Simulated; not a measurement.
Isolated molecules relaxed with PBE0-D4/def2-TZVP; ΔE leaves out vibrations. CCSD(T)/CBS adds triple-zeta CCSD(T) − MP2 to the extrapolated MP2 energy (def2 sets, frozen cores). This one scheme is used for every species. DFT in def2-TZVPP. Each species was taken in one conformer, which may not be the lowest.

`C=C(N)CF` + NH₃ → `C=C(N)CN` + H–F  (substitution at a C–F bond)

```csv
level,ΔE (eV)
PBE-D4,-0.11
r2SCAN-D4,-0.06
ωB97X-V,-0.08
r2SCAN,-0.05
MP2/def2-TZVPP,-0.24
CCSD/def2-TZVPP,-0.14
SCS-MP2/def2-QZVPP,-0.18
CCSD/CBS(def2),-0.17
```

Question: What does CCSD(T)/CBS give? (Best estimate.)

Answer: Computed: -0.18 eV. The listed levels differ from it by 0.07, 0.12, 0.10, 0.13, -0.06, 0.04, 0.00, 0.01 eV.

Largest T1 diagnostic among the species: 0.011.

From PBE to PBE0 (25 % exact exchange), in def2-TZVPP and without D4, ΔE moves by −0.04 eV. In def2-TZVPP, CCSD(T) changes the Hartree–Fock value by −0.18 eV (the triples alone add −0.02 eV) and MP2 changes it by −0.26 eV. The D4 term adds −0.07 eV with B3LYP and −0.04 eV with PBE0; it sums over pairs of atoms, weighted by their polarisabilities, and B3LYP, whose exchange is more repulsive, gets the larger term.

B3LYP here is the variant with VWN-RPA as its local correlation; programs differ in this.

CCSD(T)/CBS has its own doubt, a few kJ/mol and more with outer-core shells, so smaller differences from it don't rank the levels.

Wall times of runs on species here (2 to 13 atoms): PBE0-D4/def2-TZVPP single point (4 runs), 0.15 to 2 s each; CCSD(T)/def2-TZVPP single point (4 runs), 0.25 s to 2.6 min each. They ran on 2 to 4 threads of various AMD EPYC and Arm Neoverse processors (where recorded). Some hosts were shared with other jobs. The program was a development build.
